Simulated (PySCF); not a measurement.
Work out the structure from these simulated measurements.

Formula: C2HF3.

| Property | Result |
| --- | --- |
| XPS | C1s 293.7, C1s 296.0, F1s 693.9, F1s 694.6, F1s 694.6 eV [ΔSCF SCAN, pcX-2 on the ionised atom, pcseg-1 elsewhere, spin-free X2C] |
| Rotational structure | rotational constants A, B, C: 10.555, 3.812, 2.800 GHz [GFN2-xTB] |
| Triplet | lowest triplet excitation (Tamm–Dancoff): 4.53 eV [TDA CAM-B3LYP/def2-SVPD] |
| UV, strongest line | among the 8 lowest singlet transitions: S3 at 7.92 eV (156 nm, f = 0.351) [TDDFT CAM-B3LYP/def2-SVPD] |
| Polarisability | 28.3 au [CAM-B3LYP/def2-SVPD] |
| Dipole | 1.33 D [CAM-B3LYP/def2-SVPD] |
| UV, first state | lowest singlet excitation: 6.68 eV (186 nm, f = 0.013) [TDDFT CAM-B3LYP/def2-SVPD] |

Gas-phase values; electronic properties from PySCF, density fitting. Levels stand in brackets. Isolated species at its GFN2-xTB geometry, gas phase.

Task: Give a SMILES that accounts for the data.

Result: Numbering: `[F:1][CH:2]=[C:3]([F:4])[F:5]`. Its formula, C2HF3, gives 1 degree of unsaturation: 0 rings and 1 π bond in the structure found. The core levels belong to: C1s 293.7 eV, vinylic C–F carbon [C2]; C1s 296.0 eV, =CF2 carbon [C3]; F1s 693.9 eV, vinyl fluorine [F1]; F1s 694.6 eV, vinyl fluorine [F5]; F1s 694.6 eV, vinyl fluorine [F4]. The optimised geometry has point group Cs and is an asymmetric top. Structure: `FC=C(F)F`. The assignments are read from this structure; whether some other isomer fits the data as well wasn't checked.

Cost: of two timed runs behind this (inputs of 6 atoms), the shorter needed 6.7 s of wall time and the longer 10 s, on one thread (processor not recorded). Among them: TDDFT CAM-B3LYP/def2-SVPD, 6.7 s.
